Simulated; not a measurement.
**Structure relaxation of CsY2**

These are results of an electronic-structure code, DFT PBE, scalar-relativistic, plane waves, PAW, not measurements. Cutoff 420 eV, Γ-centred k mesh, Gaussian smearing, no spin polarisation in the final step.

CsY2 was placed on the 2H molybdenite structure type (P6_3/mmc, No. 194), with Cs in place of Mo, Y in place of S, at a guessed volume.

```xyz
6
Lattice="3.8065 0.0000 0.0000 -1.9032 3.2965 0.0000 0.0000 0.0000 14.8056" Properties=species:S:1:pos:R:3 pbc="T T T"
Cs    0.0000    2.1977    3.7014
Cs    1.9032    1.0988   11.1042
Y     0.0000    2.1977    9.2905
Y     1.9032    1.0988    1.8877
Y     0.0000    2.1977   12.9179
Y     1.9032    1.0988    5.5151
```

Cell and atoms relax at zero pressure; the relaxation can't lower the symmetry of the start. After a coarse first stage the cell is made exact in the group found at 0.06 Å.

Formation energies are uncorrected and refer to the elements' standard structures at the same level.

Problem. Which crystal results?

Solution. It keeps P6_3/mmc (No. 194), but not the shape of the type it started on. Conventional cell: a = 3.761 Å, c = 20.540 Å. Around Cs lie 6 Cs at 3.76 Å and 6 Y at 4.38 Å; Y has 3 Y at 3.44 Å, 6 Y at 3.76 Å and 3 Cs at 4.38 Å.

```xyz
6
Lattice="3.7615 0.0000 0.0000 -1.8807 3.2575 0.0000 0.0000 0.0000 20.5396" Properties=species:S:1:pos:R:3 pbc="T T T"
Cs    0.0000    2.1717    5.1349
Cs    1.8807    1.0858   15.4047
Y     0.0000    2.1717   11.6063
Y     1.8807    1.0858    1.3364
Y     0.0000    2.1717   19.2032
Y     1.8807    1.0858    8.9334
```

Problem. What are its volume, energy, density and gap?

Solution. The volume per atom is 41.95 Å³. The density is 4.10 g/cm³, the energy over the elements is 0.41 eV/atom and the gap on the 12×12×2 mesh is 0 eV (a metal).

The final run used a 12×12×2 mesh on its 6-atom cell and 0.10 eV smearing. For metals, differences of a few meV/atom aren't resolved. A structure relaxed within its symmetry needn't be a true minimum.

Cost: 3 runs of about 2.1 core-minutes in all, on AMD EPYC 7B13 (Zen 3) (shared hosts).